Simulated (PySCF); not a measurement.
C2HO (SMILES [CH-]=C=O), charge -1, singlet, geometry from GFN2-xTB (in this run its highest filled SCF level lies above zero, so its values depend strongly on the basis, on diffuse functions most of all). Base run: SVWN5/def2-SVP in PySCF.

Here is a job for PySCF.
```python
from pyscf import gto, scf, dft

mol = gto.Mole()
mol.atom = '''
    C     0.017882   -0.126888   -1.227557
    C     0.012039   -0.079027   -0.004614
    H     0.100932   -0.678824   -2.129085
    O    -0.035057    0.239289    1.190263
'''
mol.basis = 'def2-svp'
mol.charge = -1
mol.spin = 0
mol.verbose = 5
mol.build()

mf = dft.RKS(mol)
mf.xc = 'lda,vwn'
mf.kernel()
mf.analyze()
```

Variants of this job, named by their change:

| change | ΔE vs base (eV) | <S^2> | SCF cycles | outcome |
|---|---|---|---|---|
| base | 0.00 | 0.000 | 10 | converged |
| charge = 0; multiplicity = 4 | 7.24 | 3.755 | 12 | converged |
| charge = -1; multiplicity = 5 | - | - | 50 | not converged |
| charge = -1; multiplicity = 3 | 4.93 | 2.002 | 12 | converged |
| charge = 0; multiplicity = 2 | ___ | ___ | 11 | converged |
| charge = 0; multiplicity = 4; reference = restricted open-shell | 7.29 | 3.750 | 11 | converged |
| charge = -2; multiplicity = 2 | 9.99 | 0.751 | 12 | converged |
| charge = 1; multiplicity = 1 | - | - | 50 | not converged |
| reference = unrestricted | 0.00 | 0.000 | 11 | converged |

Q: Some entries are withheld; supply them.

A: 
- charge = 0; multiplicity = 2, ΔE vs base (eV): 2.08
- charge = 0; multiplicity = 2, <S^2>: 0.753

Open shells are given as the SCF converged; they aren't shown to be the lowest states, and a large step between rows can be another state.

All states are at the same geometry, so the differences are vertical. Another spin state of an ion may lie lower. Anions depend strongly on diffuse functions, and one that lies above the neutral species isn't bound at this level. A row whose <S^2> is well above S(S+1) is a mixture of spin states.
